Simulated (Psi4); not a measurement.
# P2H2 (phosphanylidenephosphane) at CCSD/6-31+G(d,p) (spherical functions, sweep point 5)

What is the energy change on altering one bond length of P2H2 (phosphanylidenephosphane) at CCSD/6-31+G** (spherical functions, sweep point 5)? 

The calculation is run with Psi4 1.11.

## 1. The molecule

P2H2: 4 atoms, total charge 0, spin state singlet. SMILES: `[H]/P=P/[H]`. Geometry: relaxed at GFN2-xTB.

Bond lengths: P1–P2 2.016 Å, P1–H3 1.403 Å, P2–H4 1.403 Å. Angles: P1–P2–H4 94.8°, P2–P1–H3 94.8°.

## 2. The energy at CCSD/6-31+G(d,p) (spherical functions, sweep point 5)

Input file calc.dat:

```
memory 1600 MB

molecule geom {
  0 1
  P     -0.024370    -1.003630     0.088350
  P      0.024420     1.003540    -0.088260
  H      1.037260    -1.067570     1.003320
  H     -1.037310     1.067660    -1.003410
  symmetry c1
}

set puream true
set scf_type pk
set num_frozen_docc 10

energy('ccsd/6-31+G**')
print_variables()
```

The run is started by

```
$ psi4 -i calc.dat -o calc.out -n 1
```

calc.out:

```text
[...]
  Running in c1 symmetry.
[...]
  Nuclear repulsion =   76.759456495580409
[...]
  Multiplicity = 1
[...]
  Nalpha       = 16
  Nbeta        = 16
[...]
    Number of basis functions: 54
[...]
   @RHF iter   1:  -682.55093547585000   -4.43776e-01   2.52079e-03 DIIS/ADIIS
[...]
   @RHF iter  10:  -682.57253991151549   -3.52429e-12   5.63964e-09 DIIS
[...]
    Orbital Energies [Eh]
    ---------------------
    Doubly Occupied:
       1A    -79.955678     2A    -79.955646     3A     -7.511724
       4A     -7.511349     5A     -5.404183     6A     -5.403573
       7A     -5.403499     8A     -5.403437     9A     -5.402733
      10A     -5.402300    11A     -0.924262    12A     -0.729193
      13A     -0.495494    14A     -0.495219    15A     -0.368785
      16A     -0.357155
[...]
  @RHF Final Energy:  -682.57253991151549
   => Energetics <=
    Nuclear Repulsion Energy =             76.7594564955804088
    One-Electron Energy =               -1097.2155340701015120
    Two-Electron Energy =                 337.8835376630055976
    Total Energy =                       -682.5725399115156051
[...]
 Multipole Moments:
 ------------------------------------------------------------------------------------
     Multipole            Electronic (a.u.)      Nuclear  (a.u.)        Total (a.u.)
 ------------------------------------------------------------------------------------
 L = 1.  Multiply by 2.5417464519 to convert [e a0] to [Debye]
 Dipole X            :          0.0001427           -0.0000937            0.0000490
 Dipole Y            :         -0.0002055            0.0001686           -0.0000368
 Dipole Z            :          0.0002174           -0.0001686            0.0000487
 Magnitude           :                                                    0.0000783
[...]
      * MP2 total energy                      = -682.795667338725707
[...]
      * CCSD total energy                     = -682.829090478617786
[...]
```

Wall time 2.1 s (1 thread of Intel Xeon 6975P-C (Granite Rapids), shared host); peak memory 0.23 GiB.

## 3. The distorted shape, same level

Input file input.inp:

```
memory 1.6 GB

molecule {
  0 1
  P     -0.873643    -0.952480    -0.643599
  P     -0.824853     1.054690    -0.820209
  H      1.037260    -1.067570     1.003320
  H     -1.886583     1.118810    -1.735359
  units angstrom
  symmetry c1
}

set reference rhf
set puream true
set scf_type pk
set num_frozen_docc 10

e_tot, wfn = energy("ccsd/6-31+G**", return_wfn=True)
```

The run is started by

```
$ psi4 -i input.inp -o input.out -n 1
```

input.out:

```text
[...]
  Running in c1 symmetry.
[...]
  Nuclear repulsion =   73.463398368637996
[...]
  Multiplicity = 1
[...]
  Nalpha       = 16
  Nbeta        = 16
[...]
    Number of basis functions: 54
[...]
   @RHF iter   1:  -682.40125279147571   -6.22539e-01   2.66044e-03 ADIIS/DIIS
[...]
   @RHF iter  13:  -682.43681138035720   -3.41061e-12   2.70837e-09 DIIS
[...]
    Orbital Energies [Eh]
    ---------------------
    Doubly Occupied:
       1A    -80.015823     2A    -79.976510     3A     -7.563076
       4A     -7.532118     5A     -5.454162     6A     -5.453671
       7A     -5.453447     8A     -5.424076     9A     -5.423918
      10A     -5.423079    11A     -0.930230    12A     -0.697536
      13A     -0.511272    14A     -0.422419    15A     -0.375564
      16A     -0.332054
[...]
  @RHF Final Energy:  -682.43681138035720
   => Energetics <=
    Nuclear Repulsion Energy =             73.4633983686379963
    One-Electron Energy =               -1089.8225104429302519
    Two-Electron Energy =                 333.9223006939349716
    Total Energy =                       -682.4368113803573124
[...]
 Multipole Moments:
 ------------------------------------------------------------------------------------
     Multipole            Electronic (a.u.)      Nuclear  (a.u.)        Total (a.u.)
 ------------------------------------------------------------------------------------
 L = 1.  Multiply by 2.5417464519 to convert [e a0] to [Debye]
 Dipole X            :         -1.4428288            0.7956082           -0.6472206
 Dipole Y            :          0.3766764           -0.0477549            0.3289215
 Dipole Z            :         -1.2749735            0.6856099           -0.5893636
 Magnitude           :                                                    0.9351113
[...]
      * MP2 total energy                      = -682.677243437700326
[...]
      * CCSD total energy                     = -682.726462527792819
[...]
```

Run time: 2.1 s. Hardware: 1 thread of Intel Xeon 6975P-C (Granite Rapids), shared host; peak memory 0.23 GiB.

## 4. What came out

Level: CCSD/6-31+G** (spherical functions, sweep point 5), 10 core orbitals frozen.

```
                                                         quantity          value
                                        first shape: total energy  -682.82909 Eh
                 first shape: HOMO energy (Hartree–Fock orbitals)       -9.72 eV
                 first shape: LUMO energy (Hartree–Fock orbitals)       -0.01 eV
               first shape: HOMO–LUMO gap (Hartree–Fock orbitals)        9.71 eV
        first shape: correlation energy (10 core orbitals frozen)     -256.6 mEh
                                       first shape: T1 diagnostic          0.014
                                    distorted shape: total energy  -682.72646 Eh
             distorted shape: HOMO energy (Hartree–Fock orbitals)       -9.04 eV
             distorted shape: LUMO energy (Hartree–Fock orbitals)       -0.38 eV
           distorted shape: HOMO–LUMO gap (Hartree–Fock orbitals)        8.65 eV
    distorted shape: correlation energy (10 core orbitals frozen)     -289.7 mEh
                                   distorted shape: T1 diagnostic          0.030
energy change with the P1–H3 bond stretched from 1.403 to 2.525 Å       2.793 eV
```

**Reading.** One bond (distorted shape) is far stretched, which a spin-restricted single reference describes badly; a broken-symmetry solution may lie lower. With the P1–H3 bond stretched from 1.403 to 2.525 Å the energy rises by 2.79 eV (64 kcal/mol). The first shape isn't relaxed at this level, so the change isn't measured from a minimum. A restricted reference can't describe the breaking bond well at this length. The T1 diagnostic (distorted shape) of 0.030 is above the customary mark for such species, so a single reference may not serve.
